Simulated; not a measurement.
System: CCl3, net charge -1, singlet state. It need not be the lowest isomer of its formula. Whether it binds its extra electron was not tested at this geometry. 
Coordinates optimised at B3LYP-D3(BJ)/def2-TZVP:
```xyz
4

C      0.0197    -0.0080     0.7335
Cl    -0.0125     1.7298    -0.0672
Cl     1.4996    -0.8543    -0.1359
Cl    -1.4940    -0.8727    -0.0557
```
Charge -1, spin multiplicity 1.

Basis-set convergence of Hartree-Fock and CCSD(T) correlation energies (hartree) with the program. Correlated levels leave the core frozen unless marked. Spin-orbit coupling is left out. No relativistic terms.

```
basis            functions        E(HF)  E(corr, CCSD(T))  rough core time
---------------  ---------  -----------  ----------------  ---------------
aug-cc-pV(D+d)Z        119  -1416.36538          -0.67650       under 20 s
aug-cc-pV(T+d)Z        211            ?                 ?             70 s
```

Question: Fill in the missing entries.

Answer: 
- aug-cc-pV(T+d)Z, E(HF): -1416.40895
- aug-cc-pV(T+d)Z, E(corr, CCSD(T)): -0.85304
